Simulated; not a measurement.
The input, for the program:

```yaml
crystal:
  periodic: [false, false, false]
  atoms:
    - {symbol: B, position_ang: [0.000000, 0.000000, 0.269317]}
    - {symbol: Be, position_ang: [0.000000, 0.000000, -2.080089]}
    - {symbol: H, position_ang: [0.000000, 0.000000, 1.810772]}
basis:
  gaussian: {orbitals: def2-SVPD}
magnetization: {spin_polarized: false, initial_magnetization: 2}
hamiltonian: {xc: hf}
output: {orbitals: {seedname: orbitals}}
```

```sh
$ dft run in.yaml --threads 1 --pin off --events-out ev --progress --plain --max-ram 2393MiB
```

Log:

```
440 factors; their error is unknown
mean field evaluation 1: about -1077.4131 eV, gradient 6.9e0 eV
mean field evaluation 2: about -1078.3866 eV, gradient 4.1e0 eV
mean field evaluation 4: about -1078.9103 eV, gradient 1.1e0 eV
mean field evaluation 8: about -1078.9515 eV, gradient 8.7e-2 eV
mean field evaluation 16: about -1078.5141 eV, gradient 6.9e0 eV
mean field evaluation 32: about -1078.7848 eV, gradient 2.2e0 eV
mean field evaluation 64: about -1060.7457 eV, gradient 1.1e1 eV
mean field -1078.95470010 eV, -39.6508538871 hartree, gradient 2.4e-5 eV, S^2 2.000000; 0 other end points of the search recorded, 0 dependent functions left out
reference -1078.95470010 eV, -39.6508538871 hartree; 6, 4 occupied and 34, 36 virtual orbitals, 440 factors
Total energy: -1078.95470010 eV, -39.6508538871 hartree
```

Ran on 1 thread of Arm Neoverse V1, shared host: 0.18 s wall, 0.07 GiB peak host memory.
